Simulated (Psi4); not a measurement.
# r2SCAN/cc-pVTZ-DK (sfX2C, sweep point 2) run of H2O (water), part 2 of 2

Psi4 1.11. The steps go on from the part before.

## Step 3: The triplet at the same level

calc.in reads:

```
memory 1.6 GB

molecule m {
  0 3
  O     -0.302700     0.200200    -0.140600
  H      0.466500     0.548400     0.315300
  H     -0.163800    -0.748600    -0.174700
  symmetry c1
}

set {
  basis                cc-pVTZ-DK
  reference            uks
  puream               true
  scf_type             pk
  dft_radial_points    99
  dft_spherical_points 590
  maxiter              150
  relativistic         x2c
}

energy("r2scan")
print_variables()
```

Launch:

```console
$ psi4 calc.in calc.out -n 1
```

calc.out:

```text
Psi4 1.11 release

Relativistic analytic gradients are not implemented yet, re-routing to finite differences.

   => Loading Basis Set <=

    Name: CC-PVTZ-DK
    Role: ORBITAL
    Keyword: BASIS

         ---------------------------------------------------------
                                   SCF
                              UKS Reference
                        1 Threads,   1525 MiB Core
         ---------------------------------------------------------

  ==> Geometry <==

    Molecular point group: c1
    Full point group: Cs

    Geometry (in Angstrom), charge = 0, multiplicity = 3:

       Center              X                  Y                   Z               Mass
    ------------   -----------------  -----------------  -----------------  -----------------
         O           -0.055925643038     0.033779815022     0.000000000000    15.994914619570
         H            0.837534416035     0.383759547066     0.000000000000     1.007825032230
         H            0.050046123072    -0.919869724792    -0.000000000000     1.007825032230

  Running in c1 symmetry.

  Rotational constants: A =     27.63130  B =     14.42217  C =      9.47611 [cm^-1]
  Rotational constants: A = 828365.51350  B = 432365.83576  C = 284086.65158 [MHz]
  Nuclear repulsion =    9.171300754468179

  Charge       = 0
  Multiplicity = 3
  Electrons    = 10
  Nalpha       = 6
  Nbeta        = 4

  ==> Algorithm <==

  SCF Algorithm Type is PK.
  DIIS enabled.
  MOM disabled.
  Fractional occupation disabled.
  Guess Type is SAD.
  Energy threshold   = 1.00e-06
  Density threshold  = 1.00e-06
  Integral threshold = 1.00e-12

  ==> Primary Basis <==

  Basis Set: CC-PVTZ-DK
    Blend: CC-PVTZ-DK
    Number of shells: 22
    Number of basis functions: 58
    Number of Cartesian functions: 65
    Spherical Harmonics?: true
    Max angular momentum: 3

  ==> DFT Potential <==

   => LibXC <=

    Version 7.1.2

   => Composite Functional: R2SCAN <=

    r2SCAN Meta-GGA XC Functional  (0.1021/acs.jpclett.0c02405)

    Deriv               =              1
    GGA                 =           TRUE
    Meta                =           TRUE

    Exchange Hybrid     =          FALSE
    MP2 Hybrid          =          FALSE

   => Exchange Functionals <=

    1.0000   XC_MGGA_X_R2SCAN

   => Correlation Functionals <=

    1.0000   XC_MGGA_C_R2SCAN

   => LibXC Density Thresholds  <==

    XC_MGGA_C_R2SCAN:  1.00E-15
    XC_MGGA_X_R2SCAN:  1.00E-11

   => Molecular Quadrature <=

    Radial Scheme          =       TREUTLER
    Pruning Scheme         =           NONE
    Nuclear Scheme         =       TREUTLER

    Blocking Scheme        =         OCTREE
    BS radius alpha        =              1
    Pruning alpha          =              1
    Radial Points          =             99
    Spherical Points       =            590
    Total Points           =         170332
    Total Blocks           =           1308
    Max Points             =            256
    Max Functions          =             58
    Weights Tolerance      =       1.00E-15

   => Loading Basis Set <=

    Name: (CC-PVTZ-DK AUX)
    Role: DECON
    Keyword: BASIS_RELATIVISTIC

  ==> Integral Setup <==

  Using in-core PK algorithm.
   Calculation information:
      Number of atoms:                   3
      Number of AO shells:              22
      Number of primitives:             42
      Number of atomic orbitals:        65
      Number of basis functions:        58

      Integral cutoff                 1.00e-12
      Number of threads:                 1

  Performing in-core PK
  Using 2929232 doubles for integral storage.
  We computed 32131 shell quartets total.
  Whereas there are 32131 unique shell quartets.

  ==> DiskJK: Disk-Based J/K Matrices <==

    J tasked:                  Yes
    K tasked:                   No
    wK tasked:                  No
    Memory [MiB]:              442
    Schwarz Cutoff:          1E-12

  Cached 100.0% of DFT collocation blocks in 0.685 [GiB].

 OEINTS: Using relativistic (X2C) overlap, kinetic, and potential integrals.
         ------------------------------------------------------------
         Spin-Free X2C Integrals at the One-Electron Level (SFX2C-1e)
         ------------------------------------------------------------

  ==> X2C Options <==

    Computational Basis: CC-PVTZ-DK
    X2C Basis: (CC-PVTZ-DK AUX)
    The X2C Hamiltonian will be computed in the X2C Basis

    Comparing only 58 out of 74 elements of H_Dirac

    The 1-norm of |H_X2C - H_Dirac| is: 5.092724336611

    WARNING: The X2C and Dirac Hamiltonians have substatially different eigenvalues!
             This is probably caused by the recontraction of the basis set.

  Minimum eigenvalue in the overlap matrix is 2.5097017133E-03.
  Reciprocal condition number of the overlap matrix is 4.9210480670E-04.
    Using symmetric orthogonalization.

  ==> Pre-Iterations <==

  SCF Guess: Superposition of Atomic Densities via on-the-fly atomic UHF (no occupation information).

   -------------------------
    Irrep   Nso     Nmo
   -------------------------
     A         58      58
   -------------------------
    Total      58      58
   -------------------------

  ==> Iterations <==

                        Total Energy        Delta E     RMS |[F,P]|

   @UKS iter SAD:   -76.13298838507068   -7.61330e+01   0.00000e+00
   @UKS iter   1:   -76.17463322306267   -4.16448e-02   5.12168e-03 ADIIS/DIIS
   @UKS iter   2:   -76.16882071617641    5.81251e-03   5.50509e-03 ADIIS/DIIS
   @UKS iter   3:   -76.20262528334510   -3.38046e-02   5.65329e-04 ADIIS/DIIS
   @UKS iter   4:   -76.20299809682093   -3.72813e-04   1.08662e-04 ADIIS/DIIS
   @UKS iter   5:   -76.20301392372284   -1.58269e-05   1.29653e-05 DIIS
   @UKS iter   6:   -76.20301436249670   -4.38774e-07   2.82662e-06 DIIS
   @UKS iter   7:   -76.20301438990997   -2.74133e-08   2.23599e-07 DIIS
  Energy and wave function converged.

  ==> Post-Iterations <==

   Electrons on quadrature grid:
      Nalpha   =    6.0000000074 ; deviation = 7.361e-09
      Nbeta    =    4.0000000057 ; deviation = 5.705e-09
      Ntotal   =   10.0000000131 ; deviation = 1.307e-08

   @Spin Contamination Metric:   3.389643701E-03
   @S^2 Expected:                2.000000000E+00
   @S^2 Observed:                2.003389644E+00
   @S   Expected:                1.000000000E+00
   @S   Observed:                1.000000000E+00

    Orbital Energies [Eh]
    ---------------------

    Alpha Occupied:

       1A    -19.184800     2A     -1.171923     3A     -0.645264
       4A     -0.528826     5A     -0.521948     6A     -0.082214

    Alpha Virtual:

       7A      0.002183     8A      0.283364     9A      0.318298
      10A      0.396886    11A      0.435775    12A      0.544157
      13A      0.554661    14A      0.590375    15A      0.695039
      16A      0.795009    17A      0.967341    18A      1.231433
      19A      1.234513    20A      1.605384    21A      1.626645
      22A      1.745423    23A      1.782542    24A      1.807083
      25A      2.224400    26A      2.558125    27A      3.049699
      28A      3.215771    29A      3.223893    30A      3.275507
      31A      3.401932    32A      3.526795    33A      3.652124
      34A      3.685338    35A      3.717591    36A      3.719837
      37A      3.720863    38A      4.057856    39A      4.064517
      40A      4.222196    41A      4.305636    42A      4.575114
      43A      4.711934    44A      4.770986    45A      5.009669
      46A      5.509722    47A      6.063804    48A      6.232348
      49A      6.233486    50A      6.413663    51A      6.498486
      52A      6.545032    53A      6.607449    54A      6.762360
      55A      6.925104    56A      7.312024    57A      7.773818
      58A     12.115475

    Beta Occupied:

       1A    -19.146646     2A     -1.074697     3A     -0.611870
       4A     -0.482888

    Beta Virtual:

       5A     -0.314856     6A      0.028315     7A      0.100500
       8A      0.339298     9A      0.390271    10A      0.458853
      11A      0.555241    12A      0.596668    13A      0.602165
      14A      0.660818    15A      0.756379    16A      0.861668
      17A      1.045322    18A      1.308843    19A      1.336957
      20A      1.697526    21A      1.722539    22A      1.814606
      23A      1.842213    24A      1.916099    25A      2.222876
      26A      2.574510    27A      3.084563    28A      3.248436
      29A      3.303040    30A      3.349223    31A      3.430525
      32A      3.538236    33A      3.684114    34A      3.720922
      35A      3.762815    36A      3.768728    37A      3.779300
      38A      4.099218    39A      4.114926    40A      4.328363
      41A      4.355026    42A      4.630777    43A      4.799426
      44A      4.849299    45A      5.092705    46A      5.592549
      47A      6.139864    48A      6.360856    49A      6.365219
      50A      6.443785    51A      6.577461    52A      6.631923
      53A      6.633817    54A      6.823431    55A      6.959082
      56A      7.312727    57A      7.776351    58A     12.173892

    Final Occupation by Irrep:
              A
    DOCC [     4 ]
    SOCC [     2 ]
    NA   [     6 ]
    NB   [     4 ]

  @UKS Final Energy:   -76.20301438990997

   => Energetics <=

    Nuclear Repulsion Energy =              9.1713007544681791
    One-Electron Energy =                -121.3268000312343275
    Two-Electron Energy =                  45.1500840692528342
    DFT Exchange-Correlation Energy =      -9.1975991823966421
    Empirical Dispersion Energy =           0.0000000000000000
    VV10 Nonlocal Energy =                  0.0000000000000000
    Total Energy =                        -76.2030143899099670

  UHF NO Occupations:
  HONO-2 :    4  A 1.9988375
  HONO-1 :    5  A 1.0000000
  HONO-0 :    6  A 1.0000000
  LUNO+0 :    7  A 0.0011625
  LUNO+1 :    8  A 0.0002847
  LUNO+2 :    9  A 0.0002467
  LUNO+3 :   10  A 0.0000017

Computation Completed

Properties will be evaluated at   0.000000,   0.000000,   0.000000 [a0]

Properties computed using the SCF density matrix

 Multipole Moments:

 ------------------------------------------------------------------------------------
     Multipole            Electronic (a.u.)      Nuclear  (a.u.)        Total (a.u.)
 ------------------------------------------------------------------------------------

 L = 1.  Multiply by 2.5417464519 to convert [e a0] to [Debye]
 Dipole X            :         -1.0294309            0.8318109           -0.1976200
 Dipole Y            :          0.6216222           -0.5024246            0.1191976
 Dipole Z            :         -0.0000000           -0.0000000           -0.0000000
 Magnitude           :                                                    0.2307850

 ------------------------------------------------------------------------------------

	total time  =         14 seconds =       0.23 minutes

  Variable Map:
  ----------------------------------------------------------------------------
  "CURRENT ENERGY"              =>     -76.203014389910
  "CURRENT REFERENCE ENERGY"    =>     -76.203014389910
  "DD SOLVATION ENERGY"         =>       0.000000000000
  "DFT FUNCTIONAL TOTAL ENERGY" =>     -76.203014389910
  "DFT TOTAL ENERGY"            =>     -76.203014389910
  "DFT VV10 ENERGY"             =>       0.000000000000
  "DFT XC ENERGY"               =>      -9.197599182397
  "GRID ELECTRONS ALPHA"        =>       6.000000007361
  "GRID ELECTRONS BETA"         =>       4.000000005705
  "GRID ELECTRONS TOTAL"        =>      10.000000013066
  "NUCLEAR REPULSION ENERGY"    =>       9.171300754468
  "ONE-ELECTRON ENERGY"         =>    -121.326800031234
  "PCM POLARIZATION ENERGY"     =>       0.000000000000
  "PE ENERGY"                   =>       0.000000000000
  "SCF ITERATION ENERGY"        =>     -76.203014389910
  "SCF ITERATIONS"              =>       7.000000000000
  "SCF TOTAL ENERGY"            =>     -76.203014389910
  "TWO-ELECTRON ENERGY"         =>      45.150084069253
  "XC GRID RADIAL POINTS"       =>      99.000000000000
  "XC GRID SPHERICAL POINTS"    =>     590.000000000000
  "XC GRID TOTAL POINTS"        =>  170332.000000000000

  Array Variable Map:
  ----------------------------------------------------------------------------
  "CURRENT DIPOLE"              =>      -0.197619973414 ... -0.000000000000 1 by 3
  "SCF DIPOLE"                  =>      -0.197619973414 ... -0.000000000000 1 by 3
  "SCF TOTAL ENERGIES"          =>     -76.132988385071 ... -76.203014389910 1 by 8

    Psi4 run time: 0:00:14.53
```

It took 16 s on 1 thread of AMD EPYC 7R43 (Zen 3), shared host; peak memory 0.96 GiB.

## Step 4: Summary of results

The summary covers parts 1 to 2.

Level: r2SCAN/cc-pVTZ-DK (sfX2C, sweep point 2).

| quantity | value |
| --- | --- |
| singlet: total energy | -76.46982 Eh |
| singlet: dipole moment | 1.90 D |
| singlet: HOMO energy | -7.23 eV |
| singlet: LUMO energy | 1.21 eV |
| singlet: HOMO–LUMO gap | 8.44 eV |
| triplet: total energy | -76.20301 Eh |
| triplet: dipole moment | 0.59 D |
| triplet: HOMO energy (highest over α and β) | -2.24 eV |
| triplet: ⟨S²⟩ | 2.003 |
| vertical energy of the triplet above the singlet | 7.260 eV |

What this shows: At this shape the triplet lies 7.26 eV (167 kcal/mol) above the singlet.
